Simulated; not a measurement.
Geometry (Å), basis cc-pV(Q+d)Z:
```xyz
5

C     -0.10673     1.17702     0.00466
S     -0.07971    -0.57494    -0.00525
H      1.23704    -1.08526     0.02135
H      0.31908     1.60569     0.91824
H      0.35966     1.61651    -0.88362
```

Output of a run of the program:

```
Functional definition: PBE
integrals: 0.37 GiB planned
1230 factors; integrals over basis functions are off by at most 6.5e-4 eV
mean field: 0.98 GiB planned
mean field evaluation 1: about -11910.7785 eV, gradient 4.1e1 eV
mean field evaluation 2: about -11910.7765 eV, gradient 4.1e1 eV
mean field evaluation 4: about -11913.5933 eV, gradient 2.0e1 eV
mean field evaluation 8: about -11914.9757 eV, gradient 6.7e-1 eV
mean field evaluation 16: about -11914.9763 eV, gradient 7.7e-5 eV
mean field -11914.97634201 eV, -437.8673043078 hartree, gradient 4.2e-6 eV, S^2 0.000000; 0 other end points of the search recorded, 0 dependent functions left out
6 core orbitals not correlated
reference -11893.57375278 eV, -437.0807736608 hartree; 7, 7 occupied and 196, 196 virtual orbitals, 1230 factors
Total energy: -11912.47342603 eV, -437.7753238422 hartree
```

Problem. Write an input that produces this run.

Solution. One answer among several that fit: 
```yaml
crystal:
  periodic: [false, false, false]
  atoms:
    - {symbol: C, position_ang: [-0.10672706, 1.17701571, 0.00465963]}
    - {symbol: S, position_ang: [-0.07971376, -0.57493956, -0.00524580]}
    - {symbol: H, position_ang: [1.23704338, -1.08526133, 0.02135005]}
    - {symbol: H, position_ang: [0.31907715, 1.60569335, 0.91824252]}
    - {symbol: H, position_ang: [0.35966191, 1.61650670, -0.88361760]}
basis:
  gaussian:
    orbitals: cc-pV_Q+d_Z.json
hamiltonian:
  xc: pbe
total_charge: -1
magnetization: {spin_polarized: false}
correlation: {method: rpa, electrons: outside_noble_gas}
``` A basis named .json is the Basis Set Exchange file of that set.

Keys are those of the program.
